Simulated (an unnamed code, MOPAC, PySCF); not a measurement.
Gas-phase reaction in SMILES: C=C=C → C(=C)=[CH-] + H+

Wanted: gas-phase deprotonation energy (enthalpy at 298 K), in kcal/mol. Conventions: non-relativistic; no dispersion term unless named; spin-orbit terms left out; valence correlation only. CBS marks a two-point X^-3 extrapolation of the correlation energy; Hartree-Fock from the larger set. The bracket is a focal-point correction in the basis named. Ab initio and DFT rows: single points at B3LYP-D3(BJ) geometries (unnamed code), with unscaled harmonic terms from B3LYP/6-31G* at its own minima. Semi-empirical rows: MOPAC heats of formation at their own minima for 298 K, the proton's as measured. Sets without +, aug- or the D of def2-TZVPD hold no diffuse functions, which anions need.

```tsv
species	coefficient	E at BP86/def2-SVP (PySCF), Eh	E at PBE0/def2-TZVPD (unnamed code), Eh	H(298 K) - E, kcal/mol	heat of formation at AM1 (MOPAC), kcal/mol
C=C=C	-1	-116.56627	-116.55000	37.76	46.11
[CH-]=C=C	+1	-115.93351	-115.92572	28.52	64.44
H+	+1	0.00000	0.00000	1.48	365.69
```

Coupled cluster (unnamed code) is a level with limits of its own, used here on species with T1 under 0.025 (0.045 for open shells) and stable references: RI-MP2/CBS(aug-cc-pVTZ,aug-cc-pVQZ)+[CCSD(T)-MP2]/aug-cc-pVTZ. Value to compare with, RI-MP2/CBS(aug-cc-pVTZ,aug-cc-pVQZ)+[CCSD(T)-MP2]/aug-cc-pVTZ (unnamed code): 383.0 kcal/mol. 1 Eh = 627.5095 kcal/mol.

**Question.** Compute it at each level from the table, and compare with RI-MP2/CBS(aug-cc-pVTZ,aug-cc-pVQZ)+[CCSD(T)-MP2]/aug-cc-pVTZ (unnamed code).

**Answer.** 
- BP86/def2-SVP: the sum of coefficient times E is 0.63276 Eh, or 397.06 kcal/mol; the thermal terms add -7.76. Result: 389.3 kcal/mol. Its difference against RI-MP2/CBS(aug-cc-pVTZ,aug-cc-pVQZ)+[CCSD(T)-MP2]/aug-cc-pVTZ (unnamed code) is 6.3 kcal/mol.
- PBE0/def2-TZVPD: the sum of coefficient times E is 0.62428 Eh, or 391.74 kcal/mol; the thermal terms add -7.76. Result: 384.0 kcal/mol. Its difference against RI-MP2/CBS(aug-cc-pVTZ,aug-cc-pVQZ)+[CCSD(T)-MP2]/aug-cc-pVTZ (unnamed code) is 1.0 kcal/mol.
- AM1: the sum of coefficient times heat of formation is 384.02 kcal/mol; it needs no thermal term. Its difference against RI-MP2/CBS(aug-cc-pVTZ,aug-cc-pVQZ)+[CCSD(T)-MP2]/aug-cc-pVTZ (unnamed code) is 1.0 kcal/mol.
